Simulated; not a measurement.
System: rock-salt SrSe. Method: B3LYP (VWN-RPA form) (PAW).

Numerical settings: plane-wave cutoff 460 eV, 8×8×8 k mesh, Fermi–Dirac smearing 0.01 eV, scalar-relativistic PAW data made under PBE.

The cell has the measured lattice: a = 6.234 Å, b = 6.234 Å, c = 6.234 Å, α = 90.00°, β = 90.00°, γ = 90.00°.

Q: What does this level give for the band gap, smallest direct gap on the k points sampled and direct gap at Γ?

A: 
- band gap = 3.55 eV (on the SCF k mesh)
- smallest direct gap on the k points sampled = 4.18 eV
- direct gap at Γ = 4.44 eV

Note: cell and atoms aren't relaxed at this level (pressure 2.5 GPa).

Spin–orbit coupling is not included.

The computed numbers hold no vibrational or temperature effects.
